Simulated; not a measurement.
Input file:

```yaml
crystal:
  periodic: [false, false, false]
  atoms:
    - {symbol: Si, position_ang: [0.000000, 0.000000, 0.000000]}
    - {symbol: Si, position_ang: [0.000000, 0.000000, 5.074000]}
basis:
  gaussian: {orbitals: cc-pVDZ}
magnetization: {spin_polarized: false, initial_magnetization: 2}
correlation: {method: bccd_t, electrons: outside_noble_gas}
```

```sh
$ dft run in.yaml --threads 1 --pin off --events-out ev --progress --plain --max-ram 2393MiB
```

Log:

```
373 factors; integrals over basis functions are off by at most 9.5e-5 eV
mean field evaluation 1: about -15714.2355 eV, gradient 2.4e0 eV
mean field evaluation 2: about -15714.2430 eV, gradient 2.4e0 eV
mean field evaluation 4: about -15714.3182 eV, gradient 2.6e-1 eV
mean field evaluation 8: about -15714.3196 eV, gradient 3.2e-2 eV
mean field evaluation 16: about -15714.3196 eV, gradient 1.9e-4 eV
mean field evaluation 32: about -15714.3102 eV, gradient 9.0e-1 eV
mean field evaluation 64: about -15716.7893 eV, gradient 1.0e0 eV
mean field evaluation 96: about -15716.0414 eV, gradient 3.1e-3 eV
mean field evaluation 128: about -15716.8163 eV, gradient 5.5e-5 eV
mean field evaluation 160: about -15716.1116 eV, gradient 5.1e-1 eV
...
cycle  12  -7.09486768 eV  change   -2.4e-3 eV  update   2.0e-4
cycle  13  -7.09432127 eV  change    5.5e-4 eV  update   9.3e-5
cycle  14  -7.09392193 eV  change    4.0e-4 eV  update   4.9e-5
cycle  15  -7.09395125 eV  change   -2.9e-5 eV  update   2.2e-5
cycle  16  -7.09391988 eV  change    3.1e-5 eV  update   1.4e-5
cycle  17  -7.09391520 eV  change    4.7e-6 eV  update   1.0e-5
cycle  18  -7.09392426 eV  change   -9.1e-6 eV  update   6.3e-6
cycle  19  -7.09392833 eV  change   -4.1e-6 eV  update   3.6e-6
cycle  20  -7.09392365 eV  change    4.7e-6 eV  update   1.8e-6
cycle  21  -7.09392188 eV  change    1.8e-6 eV  update   1.2e-6
perturbative correction -0.14821772 eV, -0.0054469007 hartree
WARN: the results are in doubt because among natural orbitals full CI differs from the method by -0.178 eV
Total energy: -15723.33015672 eV, -577.8217256034 hartree
In doubt: among natural orbitals full CI differs from the method by -0.178 eV
```

Ran on 1 thread of Arm Neoverse V1, shared host: 14 s wall, 0.17 GiB peak host memory.
